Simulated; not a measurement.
**C2H3F3 (SMILES CC(F)(F)F): BCCD(T)/cc-pVDZ**

What is the energy change on altering one bond length of C2H3F3 at BCCD(T)/cc-pVDZ? 

The calculation is run with an electronic-structure code.

53 further runs of the same task are left out: 1 that didn't finish, 52 set aside as unsound or not needed.

### 1 Starting point

The species is C2H3F3 (8 atoms), meant as a singlet with charge 0. As SMILES, `CC(F)(F)F`. The shape is that of a PBE0-D4/def2-TZVP optimisation.

Bond lengths: C1–C2 1.497 Å, C2–F3 1.341 Å, C2–F4 1.341 Å, C2–F5 1.341 Å, C1–H6 1.089 Å, C1–H7 1.089 Å, C1–H8 1.089 Å. Some angles: C1–C2–F3 111.8°, C1–C2–F4 111.8°, C1–C2–F5 111.8°, F3–C2–F4 107.1°, F3–C2–F5 107.1°, F4–C2–F5 107.1°, C2–C1–H6 109.3°, C2–C1–H7 109.3°, C2–C1–H8 109.3°, H6–C1–H7 109.7°.

### 2 The energy at BCCD(T)/cc-pVDZ

job.yaml

```yaml
crystal:
  periodic: [false, false, false]
  atoms:
    - {symbol: C, position_ang: [-0.615400, -0.141500, 0.471500]}
    - {symbol: C, position_ang: [0.557600, 0.109900, -0.423700]}
    - {symbol: F, position_ang: [1.692800, -0.382000, 0.093900]}
    - {symbol: F, position_ang: [0.395200, -0.458200, -1.627700]}
    - {symbol: F, position_ang: [0.754200, 1.420300, -0.629900]}
    - {symbol: H, position_ang: [-0.441600, 0.335800, 1.434900]}
    - {symbol: H, position_ang: [-0.738000, -1.214600, 0.611200]}
    - {symbol: H, position_ang: [-1.512600, 0.273100, 0.014000]}
basis:
  gaussian:
    orbitals: cc-pVDZ
correlation:
  method: bccd_t
  frozen_orbitals: {C: 1, F: 1, H: 0}
accuracy: high
scf:
  omitted_lower_state_checks: [cluster_reference, increment]
```

Run with:

```
$ dft run job.yaml --threads 1 --pin off --max-ram 3480MiB --events-out events.jsonl --progress --plain --runs-dir runs
```

What it wrote:

```text
Warning: RAYON_NUM_THREADS=1 ignored (pool sized by the plan → 1); use --threads N
Functional definition: HF
  name "HF"
  exchange = exact_x
  correlation = 0
these checks for a lower state are left out or cut short: cluster_reference, increment
1960 factors; integrals over basis functions are off by at most 3.2e-9 eV
mean field evaluation 1: about -10223.4701 eV, gradient 4.2e1 eV
mean field evaluation 2: about -10223.6528 eV, gradient 4.2e1 eV
mean field evaluation 4: about -10227.0904 eV, gradient 3.3e0 eV
mean field evaluation 8: about -10227.1333 eV, gradient 1.7e-1 eV
mean field evaluation 16: about -10227.1334 eV, gradient 2.5e-8 eV
mean field -10227.13341722 eV, -375.8402208830 hartree, gradient 2.5e-8 eV, S^2 0.000000; 0 other end points of the search recorded, 0 dependent functions left out
5 core orbitals not correlated: weight in the atoms' cores, before any rotation towards them, 1.000 or more for the frozen orbitals, at most 0.000 for the correlated occupied ones
reference -10227.13341722 eV, -375.8402208830 hartree; 16, 16 occupied and 64, 64 virtual orbitals, 1960 factors
second order -22.60634361 eV of doubles, -0.00000000 eV of singles
cycle   1  -22.75871618 eV  change   -1.5e-1 eV  update   9.4e-2
cycle   2  -23.19149451 eV  change   -4.3e-1 eV  update   3.0e-2
cycle   3  -23.30820100 eV  change   -1.2e-1 eV  update   1.4e-2
cycle   4  -23.29839077 eV  change    9.8e-3 eV  update   2.9e-3
cycle   5  -23.29566304 eV  change    2.7e-3 eV  update   8.6e-4
cycle   6  -23.29560349 eV  change    6.0e-5 eV  update   2.8e-4
cycle   7  -23.29532467 eV  change    2.8e-4 eV  update   7.6e-5
cycle   8  -23.29525127 eV  change    7.3e-5 eV  update   2.4e-5
cycle   9  -23.29525362 eV  change   -2.3e-6 eV  update   7.5e-6
cycle  10  -23.29525746 eV  change   -3.8e-6 eV  update   2.2e-6
cycle  11  -23.29525728 eV  change    1.7e-7 eV  update   6.3e-7
cycle  12  -23.29525834 eV  change   -1.1e-6 eV  update   1.9e-7
cycle  13  -23.29525838 eV  change   -3.4e-8 eV  update   6.6e-8
cycle  14  -23.29525846 eV  change   -7.9e-8 eV  update   3.2e-8
cycle  15  -23.29525853 eV  change   -7.5e-8 eV  update   1.1e-7
cycle  16  -23.29525852 eV  change    1.5e-8 eV  update   2.2e-8
cycle  17  -23.29525852 eV  change   -8.0e-9 eV  update   5.4e-9
cycle  18  -23.29525852 eV  change   3.0e-10 eV  update   1.9e-9
perturbative correction -0.54624087 eV, -0.0200739818 hartree
Total energy: -10250.97491662 eV, -376.7163798255 hartree
Checks for a lower state left out: cluster_reference, increment
```

It took 34 s on 1 thread of Arm Neoverse V1, shared host; peak memory 0.73 GiB.

### 3 The distorted shape

molecule.yaml

```yaml
crystal:
  periodic: [false, false, false]
  atoms:
    - {symbol: C, position_ang: [-1.201938, -0.267208, 0.919129]}
    - {symbol: C, position_ang: [0.557600, 0.109900, -0.423700]}
    - {symbol: F, position_ang: [1.692800, -0.382000, 0.093900]}
    - {symbol: F, position_ang: [0.395200, -0.458200, -1.627700]}
    - {symbol: F, position_ang: [0.754200, 1.420300, -0.629900]}
    - {symbol: H, position_ang: [-1.028138, 0.210092, 1.882529]}
    - {symbol: H, position_ang: [-1.324538, -1.340308, 1.058829]}
    - {symbol: H, position_ang: [-2.099138, 0.147392, 0.461629]}
basis:
  gaussian:
    orbitals: cc-pVDZ
correlation:
  method: bccd_t
  frozen_orbitals: {C: 1, F: 1, H: 0}
accuracy: high
scf:
  omitted_lower_state_checks: [cluster_reference, increment]
```

Run with:

```
$ dft run molecule.yaml --threads 1 --pin off --max-ram 3480MiB --events-out events.jsonl --progress --plain --runs-dir runs
```

What it wrote:

```text
Warning: RAYON_NUM_THREADS=1 ignored (pool sized by the plan → 1); use --threads N
Functional definition: HF
  name "HF"
  exchange = exact_x
  correlation = 0
these checks for a lower state are left out or cut short: cluster_reference, increment
1908 factors; integrals over basis functions are off by at most 3.5e-9 eV
mean field evaluation 1: about -10218.8963 eV, gradient 4.5e1 eV
mean field evaluation 2: about -10219.0487 eV, gradient 4.6e1 eV
mean field evaluation 4: about -10223.6896 eV, gradient 3.1e0 eV
mean field evaluation 8: about -10223.7484 eV, gradient 2.7e-1 eV
mean field evaluation 16: about -10223.7487 eV, gradient 1.5e-8 eV
mean field -10223.74871067 eV, -375.7158352114 hartree, gradient 1.6e-8 eV, S^2 0.000000; 0 other end points of the search recorded, 0 dependent functions left out; unrestricted orbitals would lower it
5 core orbitals not correlated: weight in the atoms' cores, before any rotation towards them, 1.000 or more for the frozen orbitals, at most 0.000 for the correlated occupied ones
reference -10223.74871067 eV, -375.7158352114 hartree; 16, 16 occupied and 64, 64 virtual orbitals, 1908 factors
second order -23.03798095 eV of doubles, -0.00000000 eV of singles
cycle   1  -23.11939477 eV  change   -8.1e-2 eV  update   1.2e-1
cycle   2  -23.65608057 eV  change   -5.4e-1 eV  update   4.3e-2
cycle   3  -23.83982735 eV  change   -1.8e-1 eV  update   2.4e-2
cycle   4  -23.81514356 eV  change    2.5e-2 eV  update   5.6e-3
cycle   5  -23.81018697 eV  change    5.0e-3 eV  update   2.7e-3
cycle   6  -23.81012543 eV  change    6.2e-5 eV  update   7.2e-4
cycle   7  -23.81007848 eV  change    4.7e-5 eV  update   2.6e-4
cycle   8  -23.80975129 eV  change    3.3e-4 eV  update   8.7e-5
cycle   9  -23.80974729 eV  change    4.0e-6 eV  update   3.2e-5
cycle  10  -23.80977151 eV  change   -2.4e-5 eV  update   9.7e-6
cycle  11  -23.80976441 eV  change    7.1e-6 eV  update   2.9e-6
cycle  12  -23.80976562 eV  change   -1.2e-6 eV  update   8.7e-7
cycle  13  -23.80976527 eV  change    3.5e-7 eV  update   3.8e-7
cycle  14  -23.80976501 eV  change    2.6e-7 eV  update   1.1e-7
cycle  15  -23.80976502 eV  change   -1.2e-8 eV  update   5.0e-8
cycle  16  -23.80976502 eV  change    7.2e-9 eV  update   3.0e-8
cycle  17  -23.80976725 eV  change   -2.2e-6 eV  update   4.7e-7
cycle  18  -23.80976755 eV  change   -2.9e-7 eV  update   1.8e-7
cycle  19  -23.80976782 eV  change   -2.7e-7 eV  update   6.3e-8
cycle  20  -23.80976787 eV  change   -5.6e-8 eV  update   2.0e-8
cycle  21  -23.80976788 eV  change   -2.1e-9 eV  update   6.3e-9
cycle  22  -23.80976788 eV  change  -7.6e-10 eV  update   2.1e-9
perturbative correction -0.70124510 eV, -0.0257702822 hartree
Total energy: -10248.25972365 eV, -376.6165983242 hartree
Checks for a lower state left out: cluster_reference, increment
```

Wall time 39 s (1 thread of Arm Neoverse V1, shared host); peak memory 0.72 GiB.

### 4 Results

At BCCD(T)/cc-pVDZ, 5 core orbitals frozen:

| quantity | value |
| --- | --- |
| first shape: total energy | -376.71638 Eh |
| first shape: correlation energy (5 core orbitals frozen) | -876.2 mEh |
| first shape: (T) correction | -20.07 mEh |
| distorted shape: total energy | -376.61660 Eh |
| distorted shape: correlation energy (5 core orbitals frozen) | -900.8 mEh |
| distorted shape: (T) correction | -25.77 mEh |
| energy change with the C1–C2 bond stretched from 1.497 to 2.245 Å | 2.715 eV |

With the C1–C2 bond stretched from 1.497 to 2.245 Å the energy rises by 2.72 eV (63 kcal/mol). The first shape isn't relaxed at this level, so the change isn't measured from a minimum. A restricted reference can't describe the breaking bond well at this length. The triples (first shape) make up 2.3 % of the correlation energy. The restricted solution (distorted shape) is unstable to spin breaking: an unrestricted one lies lower. The triples (distorted shape) make up 2.9 % of the correlation energy.
